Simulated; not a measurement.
A nudged elastic band was laid between two geometries of BFH$_{5}$N (8 atoms, charge 0, multiplicity 1).

Computed with RKS PBE-D4/def2-SVP.

```json
{"movable images": "5", "climbing image": "yes", "spring": "5.0 eV/Å²", "optimiser": "quadratic models (default)", "start path": "through a guess of the saddle point", "force threshold": "0.05 eV/Å", "iteration limit": "60", "end points": "relaxed"}
```

Image 0:

```xyz
8
Properties=species:S:1:pos:R:3
B 0.053 0.100 0.155
H 0.191 -0.638 1.140
F 1.157 0.142 -0.704
H -1.043 0.025 -0.417
N 0.025 1.630 0.830
H 0.906 1.825 1.329
H -0.085 2.351 0.101
H -0.752 1.727 1.498
```

Image 6:

```xyz
8
Properties=species:S:1:pos:R:3
B 0.255 0.625 -0.753
H -0.772 0.163 3.166
F 1.398 -0.004 -1.084
H -0.781 0.309 -1.311
N 0.280 1.627 0.229
H 1.136 1.916 0.706
H -0.552 2.144 0.506
H -0.513 0.383 2.474
```

Task: Which bonds break or form, and what moves?

Result: Bonds broken: B1–H2, N5–H8. Bonds formed: H2–H8. BFH5N becomes BFH3N + H2.

Task: What energy profile does the band end with?

Result: The run converged. The highest image is number 2 of 0 to 6, 1.36 eV above the first end and 1.56 eV above the last; the last end lies 0.20 eV below the first. Neighbouring images differ by up to 1.2 eV, so the band resolves the path poorly. A vibrational analysis at the climbing image gives one clearly imaginary mode, 1222i cm⁻¹: a first-order saddle point. The orbitals stay closed-shell, which can raise the energy where a bond breaks towards radicals; this wasn't checked here.

```json
{"image": "0", "path coordinate (Å)": "0.00", "energy (eV)": "0.00", "B1–H2 (Å)": "1.24", "N5–H8 (Å)": "1.03", "H2–H8 (Å)": "2.57"}
{"image": "1", "path coordinate (Å)": "0.92", "energy (eV)": "0.12", "B1–H2 (Å)": "1.24", "N5–H8 (Å)": "1.03", "H2–H8 (Å)": "2.07"}
{"image": "2", "path coordinate (Å)": "1.84", "energy (eV)": "1.36", "B1–H2 (Å)": "1.43", "N5–H8 (Å)": "1.37", "H2–H8 (Å)": "1.03"}
{"image": "3", "path coordinate (Å)": "2.69", "energy (eV)": "0.16", "B1–H2 (Å)": "2.20", "N5–H8 (Å)": "2.16", "H2–H8 (Å)": "0.77"}
{"image": "4", "path coordinate (Å)": "3.54", "energy (eV)": "-0.16", "B1–H2 (Å)": "3.01", "N5–H8 (Å)": "2.68", "H2–H8 (Å)": "0.77"}
{"image": "5", "path coordinate (Å)": "4.39", "energy (eV)": "-0.19", "B1–H2 (Å)": "3.64", "N5–H8 (Å)": "2.72", "H2–H8 (Å)": "0.77"}
{"image": "6", "path coordinate (Å)": "5.25", "energy (eV)": "-0.20", "B1–H2 (Å)": "4.08", "N5–H8 (Å)": "2.69", "H2–H8 (Å)": "0.77"}
```

Task: What is the geometry of the highest image?

Result: 
```xyz
8
Properties=species:S:1:pos:R:3
B 0.041 0.356 0.077
H -0.235 -0.331 1.304
F 1.234 -0.129 -0.381
H -0.977 0.154 -0.570
N 0.086 1.783 0.723
H 1.016 2.108 1.007
H -0.466 2.536 0.303
H -0.248 0.685 1.469
```

The band took 12 iterations and about 90 core-seconds.

Run time: 85 s on 1 thread of Arm Neoverse V1, with other jobs on the host, peak memory 0.11 GiB.
